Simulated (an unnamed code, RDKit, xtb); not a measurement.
# C4H10O2: ranking a sample of isomers, part 2 of 2

A sample of isomers of C4H10O2 is drawn. Aim: find which of them has the lowest free energy at 298.15 K, then its properties. The sample is small against all isomers, and the most stable one of this formula need not be in it.

xtb, the unnamed code and PySCF; isolated molecules.

### 9 Last filter: a higher level

Single points at CCSD(T)/def2-SVP + MP2/def2-TZVPP - MP2/def2-SVP on the refined geometries decide the order.

c505a, CCSD(T)/def2-SVP:

Input file input.yaml:

```yaml
crystal:
  periodic: [false, false, false]
  atoms:
    - symbol: C
      position_ang: [0.873419, -0.814375, -0.027892]
    - symbol: C
      position_ang: [0.124151, 0.507230, -0.075129]
    - symbol: C
      position_ang: [-0.068866, 1.082187, -1.491084]
    - symbol: C
      position_ang: [-0.831338, 0.163943, -2.440975]
    - symbol: O
      position_ang: [-1.134620, 0.329908, 0.544158]
    - symbol: O
      position_ang: [-0.784580, 2.298471, -1.271617]
    - symbol: H
      position_ang: [1.021933, -1.118229, 1.019022]
    - symbol: H
      position_ang: [0.302052, -1.611029, -0.528569]
    - symbol: H
      position_ang: [1.861500, -0.729259, -0.507484]
    - symbol: H
      position_ang: [0.714573, 1.268936, 0.476925]
    - symbol: H
      position_ang: [-1.615271, 1.158316, 0.391896]
    - symbol: H
      position_ang: [0.933383, 1.302807, -1.913099]
    - symbol: H
      position_ang: [-0.250712, -0.738653, -2.685572]
    - symbol: H
      position_ang: [-1.046548, 0.680729, -3.391994]
    - symbol: H
      position_ang: [-1.782780, -0.145922, -1.983443]
    - symbol: H
      position_ang: [-1.088539, 2.640079, -2.121537]
basis:
  gaussian: {orbitals: def2-SVP}
correlation: {method: ccsd_t, frozen_orbitals: {C: 1, O: 1, H: 0}}
```

Run with:

```
$ dft run input.yaml --threads 2 --pin off --max-ram 5220MiB --events-out events.jsonl --progress --plain --runs-dir runs
```

What it wrote, cut to the lines that bear on the results:

```text
Warning: RAYON_NUM_THREADS=2 ignored (pool sized by the plan → 2); use --threads N
Functional definition: HF
  name "HF"
[...]
1363 factors; integrals over basis functions are off by at most 1.3e-3 eV
[...]
mean field -8348.00553743 eV, -306.7835450191 hartree, gradient 1.7e-6 eV, S^2 0.000000; 0 other end points of the search recorded, 0 dependent functions left out
6 core orbitals not correlated: weight in the atoms' cores, before any rotation towards them, 1.000 or more for the frozen orbitals, at most 0.000 for the correlated occupied ones
reference -8348.00553743 eV, -306.7835450191 hartree; 19, 19 occupied and 109, 109 virtual orbitals, 1363 factors
second order -25.85455802 eV of doubles, -0.00000000 eV of singles
cycle   1  -26.80198293 eV  change   -9.5e-1 eV  update   1.0e-1
[...]
cycle   9  -27.55652958 eV  change    2.2e-6 eV  update   1.4e-5
perturbative correction -0.74692155 eV, -0.0274488607 hartree
Total energy: -8376.30898856 eV, -307.8236776635 hartree
```

It took 26 s on 2 threads of Intel Xeon Platinum 8488C (Sapphire Rapids), shared host; peak memory 1.1 GiB.

### 10 c505a at MP2/def2-TZVPP

Input file input.yaml:

```yaml
crystal:
  periodic: [false, false, false]
  atoms:
    - {symbol: C, position_ang: [0.873419, -0.814375, -0.027892]}
    - {symbol: C, position_ang: [0.124151, 0.507230, -0.075129]}
    - {symbol: C, position_ang: [-0.068866, 1.082187, -1.491084]}
    - {symbol: C, position_ang: [-0.831338, 0.163943, -2.440975]}
    - {symbol: O, position_ang: [-1.134620, 0.329908, 0.544158]}
    - {symbol: O, position_ang: [-0.784580, 2.298471, -1.271617]}
    - {symbol: H, position_ang: [1.021933, -1.118229, 1.019022]}
    - {symbol: H, position_ang: [0.302052, -1.611029, -0.528569]}
    - {symbol: H, position_ang: [1.861500, -0.729259, -0.507484]}
    - {symbol: H, position_ang: [0.714573, 1.268936, 0.476925]}
    - {symbol: H, position_ang: [-1.615271, 1.158316, 0.391896]}
    - {symbol: H, position_ang: [0.933383, 1.302807, -1.913099]}
    - {symbol: H, position_ang: [-0.250712, -0.738653, -2.685572]}
    - {symbol: H, position_ang: [-1.046548, 0.680729, -3.391994]}
    - {symbol: H, position_ang: [-1.782780, -0.145922, -1.983443]}
    - {symbol: H, position_ang: [-1.088539, 2.640079, -2.121537]}
basis:
  gaussian: {orbitals: def2-TZVPP}
correlation: {method: mp2, frozen_orbitals: {C: 1, O: 1, H: 0}}
```

Run with:

```
$ dft run input.yaml --threads 2 --pin off --max-ram 5220MiB --events-out events.jsonl --progress --plain --runs-dir runs
```

What it wrote:

```text
Warning: RAYON_NUM_THREADS=2 ignored (pool sized by the plan → 2); use --threads N
[... 2 set-up lines as earlier in the session ...]
  exchange = exact_x
  correlation = 0
1942 factors; integrals over basis functions are off by at most 1.2e-3 eV
mean field evaluation 1: about -8352.0747 eV, gradient 4.8e1 eV
mean field evaluation 2: about -8352.3823 eV, gradient 4.8e1 eV
mean field evaluation 4: about -8357.6313 eV, gradient 5.2e0 eV
mean field evaluation 8: about -8357.7125 eV, gradient 2.9e-1 eV
mean field -8357.71280477 eV, -307.1402805142 hartree, gradient 1.6e-6 eV, S^2 0.000000; 0 other end points of the search recorded, 0 dependent functions left out
6 core orbitals not correlated: weight in the atoms' cores, before any rotation towards them, 1.000 or more for the frozen orbitals, at most 0.000 for the correlated occupied ones
reference -8357.71280477 eV, -307.1402805142 hartree; 19, 19 occupied and 301, 301 virtual orbitals, 1942 factors
second order -32.25563445 eV of doubles, -0.00000000 eV of singles
Total energy: -8389.96843922 eV, -308.3256532166 hartree
```

It took 10 s on 2 threads of Intel Xeon Platinum 8488C (Sapphire Rapids), shared host; peak memory 1.1 GiB.

### 11 c616a at CCSD(T)/def2-SVP

Input file input.yaml:

```yaml
crystal:
  periodic: [false, false, false]
  atoms:
    - symbol: C
      position_ang: [2.505555, 0.348861, 0.493968]
    - symbol: C
      position_ang: [1.135688, -0.205173, 0.861682]
    - symbol: C
      position_ang: [0.513549, 0.515211, 2.068741]
    - symbol: C
      position_ang: [-0.822355, -0.074100, 2.520649]
    - symbol: O
      position_ang: [0.312244, -0.095357, -0.284221]
    - symbol: O
      position_ang: [-1.821492, -0.055214, 1.501362]
    - symbol: H
      position_ang: [2.894291, -0.175859, -0.391772]
    - symbol: H
      position_ang: [3.224601, 0.225944, 1.319027]
    - symbol: H
      position_ang: [2.430297, 1.420046, 0.245912]
    - symbol: H
      position_ang: [1.259817, -1.275998, 1.143239]
    - symbol: H
      position_ang: [-0.592299, -0.306197, 0.001540]
    - symbol: H
      position_ang: [0.382820, 1.584162, 1.813741]
    - symbol: H
      position_ang: [1.212094, 0.478409, 2.923617]
    - symbol: H
      position_ang: [-1.184220, 0.442974, 3.429791]
    - symbol: H
      position_ang: [-0.694895, -1.136622, 2.785864]
    - symbol: H
      position_ang: [-2.047022, 0.867904, 1.318848]
basis:
  gaussian:
    orbitals: def2-SVP
correlation:
  method: ccsd_t
  frozen_orbitals: {C: 1, O: 1, H: 0}
```

Run with:

```
$ dft run input.yaml --threads 2 --pin off --max-ram 5220MiB --events-out events.jsonl --progress --plain --runs-dir runs
```

What it wrote, cut to the lines that bear on the results:

```text
Warning: RAYON_NUM_THREADS=2 ignored (pool sized by the plan → 2); use --threads N
[... 2 set-up lines as earlier in the session ...]
[...]
1364 factors; integrals over basis functions are off by at most 1.4e-3 eV
[...]
mean field -8347.90676839 eV, -306.7799153239 hartree, gradient 1.8e-6 eV, S^2 0.000000; 0 other end points of the search recorded, 0 dependent functions left out
6 core orbitals not correlated: weight in the atoms' cores, before any rotation towards them, 1.000 or more for the frozen orbitals, at most 0.000 for the correlated occupied ones
reference -8347.90676839 eV, -306.7799153239 hartree; 19, 19 occupied and 109, 109 virtual orbitals, 1364 factors
second order -25.83555080 eV of doubles, -0.00000000 eV of singles
cycle   1  -26.79018417 eV  change   -9.5e-1 eV  update   9.9e-2
[...]
cycle   9  -27.54513641 eV  change    2.4e-6 eV  update   1.4e-5
perturbative correction -0.74629477 eV, -0.0274258270 hartree
Total energy: -8376.19819957 eV, -307.8196062431 hartree
```

It took 25 s on 2 threads of Intel Xeon Platinum 8488C (Sapphire Rapids), shared host; peak memory 1.1 GiB.

### 12 Free energies and the winner

Energies in kcal/mol from c505a; G adds the thermal terms to the CCSD(T)/def2-SVP + MP2/def2-TZVPP - MP2/def2-SVP energy. The columns left of the relaxed level are at the tight-binding geometries.

```
label               SMILES     spin  GFN2-xTB  HF/STO-3G  r2SCAN-D4/def2-SVP  B3LYP/def2-SVP  HF/def2-SVP  MP2/def2-SVP  CCSD(T)/def2-SVP + MP2/def2-TZVPP - MP2/def2-SVP     G  share at equilibrium     T1
c505a  C[C@H](O)[C@@H](C)O  singlet       0.0        0.0                 0.0             0.0          0.0           0.0                                               0.0   0.0                99.6 %  0.009
c616a         C[C@H](O)CCO  singlet       0.6        0.0                 2.5             1.3          2.3           2.7                                               2.9   3.5                 0.3 %  0.009
c083c         CC[C@H](O)CO  singlet       1.0        1.6                 4.1             2.8          3.2           4.2                                               3.9   4.0                 0.1 %  0.009
c001b             CC(CO)CO  singlet       1.8        2.4                 4.9             4.4          5.2           4.8                                               5.4   6.5               < 0.1 %  0.009
c968a         CO[C@H](C)CO  singlet       4.1       -0.6                12.2             9.8          9.9          13.8                                              13.2  12.6               < 0.1 %  0.009
c241a         COC[C@H](C)O  singlet       3.3       -1.5                11.7             9.3          8.9          13.4                                              13.1  12.6               < 0.1 %  0.009
c221a             COC(C)OC  singlet       3.4       -5.7                15.3            12.2         12.3          19.0                                              18.6  17.2               < 0.1 %  0.010
```

Lowest found: c505a, `C[C@H](O)[C@@H](C)O`, a singlet. Bond lengths: C1–C2 1.520 Å, C2–C3 1.540 Å, C3–C4 1.525 Å, C2–O5 1.414 Å, C3–O6 1.428 Å, C1–H7 1.100 Å, C1–H8 1.101 Å, C1–H9 1.102 Å, C2–H10 1.111 Å, O5–H11 0.970 Å, C3–H12 1.110 Å, C4–H13 1.101 Å, C4–H14 1.104 Å, C4–H15 1.100 Å, O6–H16 0.965 Å. Some angles: C1–C2–C3 114.5°, C1–C2–O5 108.4°, C3–C2–O5 109.7°, C2–C3–C4 114.2°, C2–C3–O6 103.9°, C4–C3–O6 111.0°, C1–C2–H10 108.6°, C3–C2–H10 105.5°, O5–C2–H10 110.0°, C2–C1–H7 109.6°.

```xyz
16

C     0.8734   -0.8144   -0.0279
C     0.1242    0.5072   -0.0751
C    -0.0689    1.0822   -1.4911
C    -0.8313    0.1639   -2.4410
O    -1.1346    0.3299    0.5442
O    -0.7846    2.2985   -1.2716
H     1.0219   -1.1182    1.0190
H     0.3021   -1.6110   -0.5286
H     1.8615   -0.7293   -0.5075
H     0.7146    1.2689    0.4769
H    -1.6153    1.1583    0.3919
H     0.9334    1.3028   -1.9131
H    -0.2507   -0.7387   -2.6856
H    -1.0465    0.6807   -3.3920
H    -1.7828   -0.1459   -1.9834
H    -1.0885    2.6401   -2.1215
```

### 13 Outcome

What follows sums up all 2 parts.

```
                                 quantity                                                                     value
                   lowest structure found                                              C[C@H](O)[C@@H](C)O, singlet
                            next finalist                           C[C@H](O)CCO, singlet, 3.5 kcal/mol higher in G
share at equilibrium, among the finalists                                                                    99.6 %
                                   funnel  37 starts, 37 minima at GFN2-xTB, 18 screening runs, 7 relaxed, 7 ranked
```

**Reading.** The search ends on `C[C@H](O)[C@@H](C)O`. Among the finalists first place is clear (3.5 kcal/mol); structures outside the list aren't covered. GFN2-xTB, r2SCAN-D4/def2-SVP, B3LYP/def2-SVP, HF/def2-SVP and MP2/def2-SVP already put its bonding pattern lowest among the structures in one piece; HF/STO-3G favours the singlet CCOCOC (c730a, not a finalist). 21 minima inside the window were never screened. The search is not exhaustive (a finite list of starts, one conformer a finalist), so a lower isomer can't be ruled out. Only 10 drawn patterns were tried, so whole families of isomers are missing, and the result ranks this sample alone. The lowest isomer need not be the one that is made and kept in a bottle, which depends on barriers.
